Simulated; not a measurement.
Program: an electronic-structure code.

Input:

```yaml
crystal:
  periodic: [false, false, false]
  atoms:
    - { symbol: Si, position_ang: [-0.022046, -0.025198, -0.043389] }
    - { symbol: F, position_ang: [0.022331, -0.052167, 1.581894] }
    - { symbol: O, position_ang: [1.509258, -0.049389, -0.661953] }
    - { symbol: H, position_ang: [2.034452, -0.852724, -0.566305] }
    - { symbol: H, position_ang: [-0.629952, 1.250247, -0.478084] }
    - { symbol: H, position_ang: [-0.804643, -1.222869, -0.450063] }
basis:
  gaussian: { orbitals: def2-SVP }
hamiltonian:
  xc: b3lyp
  dispersion: d4
md:
  timestep: 0.5
  n_steps: 25
  ensemble: nvt_langevin
  temperature: 2000.0
  initial_velocities: maxwell_boltzmann
  seed: 553053
  temperature_schedule: [{ n_steps: 500, end_temperature: 100.0 }]
```

Run as:

```bash
$ dft run input.yaml --threads 1 --pin off --max-ram 2048MiB --backend cpu --events-out ev --progress --plain --runs-dir out
```

Problem. Does this input run?

Solution. The input was rejected before any iteration.

```
Error: invalid value for `md.temperature_schedule`: takes 500 steps (the sum of its n_steps), more than the run's md.n_steps: 25 — raise that, or shorten the schedule
```

Timing: the B3LYP-D4/def2-SVP dynamics run behind this (6 atoms in its input) lasted 0.03 s of wall time on one thread of Arm Neoverse V1. The host was shared, so the time is rough. The program was a development build.
